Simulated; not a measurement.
Job for the program: R-CCSD(T)/aug-cc-pV(T+d)Z on CHN (SMILES C#N) with ghost functions, monomers drawn apart or pushed together. Files ending in .json are basis or fitting sets from the Basis Set Exchange.

Input:
```yaml
crystal:
  periodic: [false, false, false]
  atoms:
    - {symbol: C, position_ang: [0.97395361, -0.46260868, 4.03834304]}
    - {symbol: N, position_ang: [0.65211399, -0.23013242, 2.96956124]}
    - {symbol: H, position_ang: [1.27545955, -0.68004472, 5.03934185]}
basis:
  gaussian:
    orbitals: aug-cc-pV_T+d_Z.json
    ghost_atoms:
      - {symbol: Al, position_ang: [-0.16156664, 0.36406354, 0.26279560]}
      - {symbol: H, position_ang: [1.25364788, 0.82433566, -0.29958177]}
      - {symbol: H, position_ang: [-1.23650146, 1.48888221, 0.59489616]}
      - {symbol: H, position_ang: [-0.69082091, -1.08214948, -0.13618389]}
magnetization: {spin_polarized: false}
correlation: {method: ccsd_t, electrons: outside_noble_gas}
scf: {lower_state_search: off}
```

The log:

```
WARN dft: RAYON_NUM_THREADS=2 ignored (pool sized by the plan → 2); use --threads N
Functional definition: HF
these checks for a lower state are left out or cut short: stability, starts, cluster_reference, orbital_swaps, neighbouring_geometries, increment
integrals: 1.39 GiB planned
1350 factors; integrals over basis functions are off by at most 1.2e-3 eV
mean field: 0.62 GiB planned
mean field evaluation 1: about -2526.2534 eV, gradient 2.9e1 eV
mean field evaluation 2: about -2526.2575 eV, gradient 2.9e1 eV
mean field evaluation 4: about -2528.1962 eV, gradient 2.9e0 eV
mean field evaluation 8: about -2528.2287 eV, gradient 1.4e-4 eV
mean field -2528.22868437 eV, -92.9106904555 hartree, gradient 9.8e-7 eV, S^2 0.000000; 0 other end points of the search recorded, 0 dependent functions left out
2 core orbitals not correlated
reference -2528.22868437 eV, -92.9106904555 hartree; 5, 5 occupied and 232, 232 virtual orbitals, 1350 factors
second order -9.46766054 eV of doubles, -0.00000000 eV of singles
coupled cluster: 4.43 GiB planned
cycle   1  -9.19422047 eV  change    2.7e-1 eV  update   7.9e-2
cycle   2  -9.50704303 eV  change   -3.1e-1 eV  update   2.4e-2
cycle   3  -9.57317880 eV  change   -6.6e-2 eV  update   1.1e-2
cycle   4  -9.57251228 eV  change    6.7e-4 eV  update   2.7e-3
cycle   5  -9.57522172 eV  change   -2.7e-3 eV  update   1.1e-3
cycle   6  -9.57570529 eV  change   -4.8e-4 eV  update   2.4e-4
cycle   7  -9.57572051 eV  change   -1.5e-5 eV  update   6.7e-5
cycle   8  -9.57575938 eV  change   -3.9e-5 eV  update   1.8e-5
cycle   9  -9.57576793 eV  change   -8.6e-6 eV  update   5.6e-6
perturbative correction -0.49130459 eV, -0.0180551106 hartree
Total energy: -2538.29575688 eV, -93.2806485469 hartree
Checks for a lower state left out: stability, starts, cluster_reference, orbital_swaps, neighbouring_geometries, increment
```

The calculation finished and met its thresholds.

Cost: about 80 core-seconds (a rough figure).
